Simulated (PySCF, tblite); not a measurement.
Isomers of C4H11P. All values are computed: GFN2-xTB (tblite) harmonic vibrations without scaling, gas phase. Against measured fundamentals such values can be off by several per cent, at times by over 20. Modes of hydrogen on phosphorus can be 10 to 20 % off. One conformer each.

Electronic energies: PBE0/pcSseg-1 single points on the GFN2-xTB geometries (PySCF, gas phase).

```tsv
SMILES	electronic energy, lowest = 0 (kcal/mol)
C=P(C)(C)C	27.9
CCPCC	0.1
CCCPC	0.0
```

Question: How do GFN2-xTB zero-point energies change the relative energies?

Answer: 
```tsv
SMILES	ZPE (kcal/mol)	of it from modes above 1550 cm⁻¹	electronic (kcal/mol)	with ZPE, lowest = 0 (kcal/mol)	lowest mode (cm⁻¹)	rings
CCCPC	87.1	45.9	0.0	0.0	48	0
CCPCC	87.1	45.9	0.1	0.1	64	0
C=P(C)(C)C	83.8	47.1	27.9	24.6	100	0
```

The zero-point energies span 3.3 kcal/mol, from `C=P(C)(C)C` to `CCCPC`. The order is unchanged.

Question: And how do the electronic energies of GFN2-xTB itself compare?

Answer: `CCCPC` 0.0; `CCPCC` 1.8; `C=P(C)(C)C` 35.3 kcal/mol, lowest = 0. Against the energies above, taken from the same isomer `CCCPC`, the largest difference is 7.4 kcal/mol.

Question: What do entropy and thermal enthalpy add at 298.15 K and 1 bar (rigid rotor, harmonic oscillator, one conformer each)?

Answer: 
```json
{"SMILES": "CCCPC", "point group": "C1", "symmetry number": "1", "S (cal/(mol K))": "85.1", "H − H(0) (kcal/mol)": "5.36", "ZPE + H − H(0) − TS (kcal/mol)": "67.1"}
{"SMILES": "CCPCC", "point group": "Cs", "symmetry number": "1", "S (cal/(mol K))": "86.3", "H − H(0) (kcal/mol)": "5.52", "ZPE + H − H(0) − TS (kcal/mol)": "66.9"}
{"SMILES": "C=P(C)(C)C", "point group": "Cs", "symmetry number": "1", "S (cal/(mol K))": "87.1", "H − H(0) (kcal/mol)": "6.03", "ZPE + H − H(0) − TS (kcal/mol)": "63.9"}
```

Timing: 3 of the runs behind this (PBE0/pcSseg-1 NMR shielding; inputs of 16 atoms) took 15 to 58 s of wall time each, on one thread (processor not recorded).
